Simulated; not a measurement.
We consider antifluorite Mg2Sn, described by r²SCAN (PAW).

Run with plane-wave cutoff 600 eV, 20×20×20 k mesh, scalar-relativistic PAW data made under PBE.

Computed at the level's own relaxed cell.

Hill averages of the elastic tensor: K = 46.0 GPa, G = 36.5 GPa. Volume 25.758 Å³/atom, mean atomic mass 55.773 u.

**Question.** Work out the density, the sound velocities of a polycrystal and the elastic Debye temperature at this level.

**Answer.** ρ = 1.66054 × 55.773/25.758 = 3.596 g/cm³. v_l = √[(K + 4G/3)/ρ] = 5.131 km/s and v_t = √(G/ρ) = 3.186 km/s. The mean follows from 3/v_m³ = 1/v_l³ + 2/v_t³: v_m = 3.512 km/s. Θ_D = (ħ/k_B) v_m (6π²/V)^(1/3) = 76.38 K Å s/km × 3.512 × 1.3198 Å⁻¹ = 354 K, counting all atoms of the cell.
